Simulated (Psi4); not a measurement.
# CH5B (BH2Me) at B3LYP/def2-QZVPP (density fitting, sweep point 6)

Aim: the vertical singlet–triplet gap of CH5B (BH2Me) at B3LYP/def2-QZVPP (density fitting, sweep point 6), from 2 runs. 

The calculation is run with Psi4 1.11.

### 1 The structure to begin with

CH5B has 7 atoms, charge 0, and is taken as a singlet. As SMILES, `[H]B([H])C`. Geometry: relaxed at GFN2-xTB.

Bond lengths: B1–C4 1.565 Å, B1–H2 1.170 Å, B1–H3 1.170 Å, C4–H5 1.093 Å, C4–H6 1.087 Å, C4–H7 1.088 Å. Angles: B1–C4–H5 107.0°, B1–C4–H6 114.5°, B1–C4–H7 113.9°, H2–B1–C4 120.0°, H3–B1–C4 120.6°, H5–C4–H6 106.4°, H5–C4–H7 105.8°, H6–C4–H7 108.6°, H2–B1–H3 119.4°.

### 2 The energy at B3LYP/def2-QZVPP (density fitting, sweep point 6)

Contents of job.inp:

```
memory 1.6 GB

molecule m {
  B      0.444840     0.781100     0.006260
  H      1.614940     0.782320     0.008990
  H     -0.129680     1.798100    -0.061390
  C     -0.337160    -0.573970     0.039720
  H     -0.405600    -0.929380    -0.991140
  H     -1.358290    -0.496260     0.405500
  H      0.170950    -1.361910     0.592050
  symmetry c1
}

set globals {
  basis def2-QZVPP
  reference rks
  puream true
  scf_type df
  dft_radial_points 99
  dft_spherical_points 590
}

energy('b3lyp')
```

Run with:

```console
$ psi4 -i job.inp -o job.out -n 1
```

job.out:

```text
[...]
  Running in c1 symmetry.
[...]
  Nuclear repulsion =   31.931012594416508
[...]
  Multiplicity = 1
[...]
  Nalpha       = 8
  Nbeta        = 8
[...]
    Number of basis functions: 264
[...]
   @DF-RKS iter   1:   -65.65447743829873   -3.94015e-01   3.04026e-03 DIIS/ADIIS
[...]
   @DF-RKS iter   7:   -65.98050717685194   -8.48409e-08   1.96409e-07 DIIS
[...]
    Orbital Energies [Eh]
    ---------------------
    Doubly Occupied:
       1A    -10.149523     2A     -6.747729     3A     -0.705217
       4A     -0.490003     5A     -0.418855     6A     -0.406189
       7A     -0.338345     8A     -0.328857
[...]
  @DF-RKS Final Energy:   -65.98050717685194
   => Energetics <=
    Nuclear Repulsion Energy =             31.9310125944165080
    One-Electron Energy =                -150.0291410038450408
    Two-Electron Energy =                  61.3146069564071041
    DFT Exchange-Correlation Energy =      -9.1969857238305064
    Empirical Dispersion Energy =           0.0000000000000000
    VV10 Nonlocal Energy =                  0.0000000000000000
    Total Energy =                        -65.9805071768519440
[...]
 Multipole Moments:
 ------------------------------------------------------------------------------------
     Multipole            Electronic (a.u.)      Nuclear  (a.u.)        Total (a.u.)
 ------------------------------------------------------------------------------------
 L = 1.  Multiply by 2.5417464519 to convert [e a0] to [Debye]
 Dipole X            :          0.5180094           -0.6240675           -0.1060580
 Dipole Y            :          0.9401519           -1.1391485           -0.1989966
 Dipole Z            :          0.0920250           -0.1155367           -0.0235117
 Magnitude           :                                                    0.2267173
[...]
```

Run time: 60 s. Hardware: 1 thread of Intel Xeon Platinum 8259CL at 2.50GHz (Skylake/Cascade Lake), shared host; peak memory 1.2 GiB.

### 3 The triplet, same level

Contents of job.in:

```
memory 1600 mb

molecule {
  0 3
  B      0.444840     0.781100     0.006260
  H      1.614940     0.782320     0.008990
  H     -0.129680     1.798100    -0.061390
  C     -0.337160    -0.573970     0.039720
  H     -0.405600    -0.929380    -0.991140
  H     -1.358290    -0.496260     0.405500
  H      0.170950    -1.361910     0.592050
  units angstrom
  symmetry c1
}

set basis def2-QZVPP
set reference uks
set puream true
set scf_type df
set dft_radial_points 99
set dft_spherical_points 590
set maxiter 150

energy_value, wavefunction = energy('b3lyp', return_wfn=True)
```

Run with:

```console
$ psi4 -n 1 job.in job.out
```

job.out:

```text
[...]
  Running in c1 symmetry.
[...]
  Nuclear repulsion =   31.931012594416508
[...]
  Multiplicity = 3
[...]
  Nalpha       = 9
  Nbeta        = 7
[...]
    Number of basis functions: 264
[...]
   @DF-UKS iter   1:   -65.43102286502325   -1.70560e-01   3.10736e-03 ADIIS/DIIS
[...]
   @DF-UKS iter  14:   -65.78406022287777   -2.35475e-08   1.12939e-07 DIIS
[...]
   @S^2 Observed:                2.005615952E+00
[...]
    Orbital Energies [Eh]
    ---------------------
    Alpha Occupied:
       1A    -10.158360     2A     -6.733556     3A     -0.713349
       4A     -0.547866     5A     -0.455476     6A     -0.409630
       7A     -0.387562     8A     -0.350301     9A     -0.144536
    Alpha Virtual:
      10A      0.022117    11A      0.045991    12A      0.047165
      13A      0.063979    14A      0.084299    15A      0.103494
      16A      0.121358    17A      0.129343    18A      0.141459
      19A      0.163263    20A      0.174502    21A      0.195711
      22A      0.263816    23A      0.280289    24A      0.296494
      25A      0.305296    26A      0.317652    27A      0.330978
[...]
  @DF-UKS Final Energy:   -65.78406022287777
   => Energetics <=
    Nuclear Repulsion Energy =             31.9310125944165080
    One-Electron Energy =                -149.7510410457373382
    Two-Electron Energy =                  61.1749467508902427
    DFT Exchange-Correlation Energy =      -9.1389785224471733
    Empirical Dispersion Energy =           0.0000000000000000
    VV10 Nonlocal Energy =                  0.0000000000000000
    Total Energy =                        -65.7840602228777698
[...]
 Multipole Moments:
 ------------------------------------------------------------------------------------
     Multipole            Electronic (a.u.)      Nuclear  (a.u.)        Total (a.u.)
 ------------------------------------------------------------------------------------
 L = 1.  Multiply by 2.5417464519 to convert [e a0] to [Debye]
 Dipole X            :          0.5175345           -0.6240675           -0.1065330
 Dipole Y            :          1.0155148           -1.1391485           -0.1236337
 Dipole Z            :          0.0916751           -0.1155367           -0.0238616
 Magnitude           :                                                    0.1649362
[...]
```

Wall time 2.9 min (1 thread of Intel Xeon Platinum 8259CL at 2.50GHz (Skylake/Cascade Lake), shared host); peak memory 1.2 GiB.

### 4 Results

At B3LYP/def2-QZVPP (density fitting, sweep point 6):

| quantity | value |
| --- | --- |
| singlet: total energy | -65.98051 Eh |
| singlet: dipole moment | 0.58 D |
| singlet: HOMO energy | -8.95 eV |
| singlet: LUMO energy | -1.54 eV |
| singlet: HOMO–LUMO gap | 7.40 eV |
| triplet: total energy | -65.78406 Eh |
| triplet: dipole moment | 0.42 D |
| triplet: HOMO energy (highest over α and β) | -3.93 eV |
| triplet: ⟨S²⟩ | 2.006 |
| vertical energy of the triplet above the singlet | 5.346 eV |

**Reading.** At this shape the triplet lies 5.35 eV (123 kcal/mol) above the singlet.
